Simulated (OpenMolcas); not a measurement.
# MCPF/pcseg-0 (electric field 0.005 a.u., field axis z) run of C2HFN− (SMILES N#C[CH-]F)

Aim: the energy change on altering one bond length of C2HFN− at MCPF/pcseg-0 (electric field 0.005 a.u., field axis z), from 2 runs. 

Program for the calculation: OpenMolcas 26.06.

7 further runs of the same task are left out: 3 that didn't finish, 4 set aside as unsound or not needed.

## (1) The molecule

C2HFN− has 5 atoms, charge -1, and is taken as a singlet. SMILES: `N#C[CH-]F`. The coordinates come from a GFN2-xTB relaxation.

Bond lengths: N1–C2 1.174 Å, C2–C3 1.362 Å, C3–F4 1.446 Å, C3–H5 1.095 Å. Angles: N1–C2–C3 167.9°, C2–C3–F4 116.1°, C2–C3–H5 117.5°, F4–C3–H5 107.4°.

## (2) The energy at MCPF/pcseg-0 (electric field 0.005 a.u., field axis z)

job.input

```
>>> EXPORT MOLCAS_PRINT=2

&GATEWAY
 BasLib=$CurrDir
 Coord
 5
 bohr
 N     -1.23514389    -2.06590529     2.92387875
 C     -0.50442459    -0.88554456     1.19332425
 C      0.62986461     0.74944648    -0.43879441
 F     -1.04159814     2.19177995    -2.04751826
 H      2.15130201     0.01024232    -1.63089034
 Basis=pcseg-0
 Group=NoSym

&SEWARD

&FFPT
 Dipole
 Z -0.005

&SCF
 Charge=-1
 PrOrbitals=1 2

&MOTRA
 Frozen=4

&GUGA
 Electrons=22
 Spin=1
 Inactive=11
 Active=0
 CIAll=1

&CPF
 MCPF
```

The basis set pcseg-0 is read from a file made from the Basis Set Exchange's data (not shown).

Started as:

```console
$ export MOLCAS_MEM=1860
$ pymolcas job.input > job.log
```

Output:

```text
--- Start Module: gateway ---
[...]
--- Stop Module: gateway /rc=_RC_ALL_IS_WELL_ ---
[...]
      Basis functions           38
[...]
       Convergence after  17 Iterations
[...]
::    Total SCF energy                               -229.4634683623
[...]
      Total spin, S                                     0.0000000000
[...]
      *** WARNING: Default frozen orbitals is overwritten by user input.
      *** Default values:   4
[...]
--- Start Module: guga ---
[...]
--- Stop Module: guga /rc=_RC_ALL_IS_WELL_ ---
--- Start Module: cpf ---
[...]
      Active orbitals                            0       0
[...]
      Spin quantum number                      0.0
[...]
     FINAL MCPF ENERGY         -229.88320173
     FINAL CORRELATION ENERGY   -0.41973337  REFERENCE ENERGY    -229.46346836
[...]
      Total electronic charge=   30.000000
      Total            charge=   -1.000000
[...]
      Dipole Moment (debye):
      Origin of the operator (angstrom)=   -0.3048    0.1012    0.0862
                   X=  2.0080E-01               Y=  3.2887E-01               Z= -2.0018E+00           Total=  2.0386E+00
      Quadrupole Moment (debye*angstrom):
[...]
--- Stop Module: cpf /rc=_RC_ALL_IS_WELL_ ---
[...]
```

It took 2.8 s on 1 thread of Arm Neoverse V1, shared host; peak memory 0.37 GiB.

## (3) The distorted shape, same level

job.inp

```
>>> EXPORT MOLCAS_PRINT=2

&GATEWAY
 BasLib = $CurrDir
 Coord
 5
 bohr
 N     -1.16206440    -1.94785788     2.75080629
 C     -0.50442459    -0.88554456     1.19332425
 C      0.62986461     0.74944648    -0.43879441
 F     -1.04159814     2.19177995    -2.04751826
 H      2.15130201     0.01024232    -1.63089034
 Basis = pcseg-0
 Group = NoSym

&SEWARD

&FFPT
 Dipole
 Z -0.005

&SCF
 Charge = -1
 PrOrbitals = 1 2

&MOTRA
 Frozen = 4

&GUGA
 Electrons = 22
 Spin = 1
 Inactive = 11
 Active = 0
 CIAll = 1

&CPF
 MCPF
```

The basis set pcseg-0 is read from a file made from the Basis Set Exchange's data (not shown).

Started as:

```console
$ export MOLCAS_MEM=1860
$ pymolcas job.inp > job.log
```

Output:

```text
--- Start Module: gateway ---
[...]
--- Stop Module: gateway /rc=_RC_ALL_IS_WELL_ ---
[...]
      Basis functions           38
[...]
       Convergence after  16 Iterations
[...]
::    Total SCF energy                               -229.4304236719
[...]
      Total spin, S                                     0.0000000000
[...]
      *** WARNING: Default frozen orbitals is overwritten by user input.
      *** Default values:   4
[...]
--- Start Module: guga ---
[...]
--- Stop Module: guga /rc=_RC_ALL_IS_WELL_ ---
--- Start Module: cpf ---
[...]
      Active orbitals                            0       0
[...]
      Spin quantum number                      0.0
[...]
     FINAL MCPF ENERGY         -229.83353386
     FINAL CORRELATION ENERGY   -0.40311019  REFERENCE ENERGY    -229.43042367
[...]
      Total electronic charge=   30.000000
      Total            charge=   -1.000000
[...]
      Dipole Moment (debye):
      Origin of the operator (angstrom)=   -0.2955    0.1162    0.0641
                   X= -6.1745E-02               Y= -3.8703E-02               Z= -1.7304E+00           Total=  1.7319E+00
      Quadrupole Moment (debye*angstrom):
[...]
--- Stop Module: cpf /rc=_RC_ALL_IS_WELL_ ---
[...]
```

Run time: 2.7 s. Hardware: 1 thread of Arm Neoverse V1, shared host; peak memory 0.37 GiB.

## (4) Summary of results

At MCPF/pcseg-0 (electric field 0.005 a.u., field axis z), 4 core orbitals frozen:

| quantity | value |
| --- | --- |
| first shape: total energy | -229.88320 Eh |
| first shape: HOMO–LUMO gap (to an unbound level, set by the basis) | 12.56 eV |
| first shape: correlation energy (4 core orbitals frozen) | -419.7 mEh |
| distorted shape: total energy | -229.83353 Eh |
| distorted shape: HOMO–LUMO gap (to an unbound level, set by the basis) | 13.03 eV |
| distorted shape: correlation energy (4 core orbitals frozen) | -403.1 mEh |
| energy change with the N1–C2 bond shortened from 1.174 to 1.057 Å | 1.352 eV |

**Reading.** With the N1–C2 bond shortened from 1.174 to 1.057 Å the energy rises by 1.35 eV (130 kJ/mol). The first shape isn't relaxed at this level, so the change isn't measured from a minimum.
